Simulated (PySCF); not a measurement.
Gas-phase reaction: 2 Al(CH3)2Cl + C4H8 (isobutene) → 2 Al(CH3)3 + t-C2H2Cl2

Computed with PySCF and rigid-rotor harmonic-oscillator thermochemistry at 1 bar. † marks an energy on the PBE0/def2-TZVP geometry and frequencies; other levels use their own. MP2 freezes the core. 6-31G* has spherical d functions here. All species are closed-shell singlets. B3LYP is the form with VWN-RPA correlation. Methyl groups turn as free rotors in Al(CH3)2Cl, Al(CH3)3. Al(CH3)2Cl: computed as isolated molecules; such fragments, hydroxides, amides, oligomers or adducts are transient or little studied in the gas. MP2 isn't extrapolated to the basis-set limit; its ΔH°(298 K) is 434.0 kJ in def2-SVP and 409.6 kJ in def2-TZVPP. The harmonic model lacks anharmonicity and excited electronic states, which grow with temperature; levels with a mode under 35 cm⁻¹ are left out. Internal rotation in C4H8 (isobutene) is treated as a harmonic vibration of one conformer, which makes the entropy rough.

```json
[
 {"level": "B3LYP/6-31G*", "ΔE electronic, kJ": "426", "ΔH°(298 K), kJ": "409", "ΔS°(298 K), J/K": "5", "ΔG°(800 K), kJ": "402"},
 {"level": "B3LYP/def2-TZVP†", "ΔE electronic, kJ": "412", "ΔH°(298 K), kJ": "394", "ΔS°(298 K), J/K": "5", "ΔG°(800 K), kJ": "388"},
 {"level": "HF/6-31G*", "ΔE electronic, kJ": "469", "ΔH°(298 K), kJ": "449", "ΔS°(298 K), J/K": "4", "ΔG°(800 K), kJ": "444"},
 {"level": "HF/def2-TZVP†", "ΔE electronic, kJ": "461", "ΔH°(298 K), kJ": "443", "ΔS°(298 K), J/K": "5", "ΔG°(800 K), kJ": "437"},
 {"level": "MP2/def2-SVP†", "ΔE electronic, kJ": "452", "ΔH°(298 K), kJ": "434", "ΔS°(298 K), J/K": "5", "ΔG°(800 K), kJ": "428"},
 {"level": "PBE0/def2-QZVP†", "ΔE electronic, kJ": "409", "ΔH°(298 K), kJ": "392", "ΔS°(298 K), J/K": "5", "ΔG°(800 K), kJ": "385"},
 {"level": "PBE0/def2-SVP†", "ΔE electronic, kJ": "433", "ΔH°(298 K), kJ": "415", "ΔS°(298 K), J/K": "5", "ΔG°(800 K), kJ": "409"},
 {"level": "LDA/def2-TZVP†", "ΔE electronic, kJ": "396", "ΔH°(298 K), kJ": "378", "ΔS°(298 K), J/K": "5", "ΔG°(800 K), kJ": "372"},
 {"level": "ωB97M-V/def2-TZVP†", "ΔE electronic, kJ": "418", "ΔH°(298 K), kJ": "400", "ΔS°(298 K), J/K": "5", "ΔG°(800 K), kJ": "394"}
]
```
ΔH° is lowest at LDA/def2-TZVP† and highest at HF/6-31G*. No reference value is set beside these.
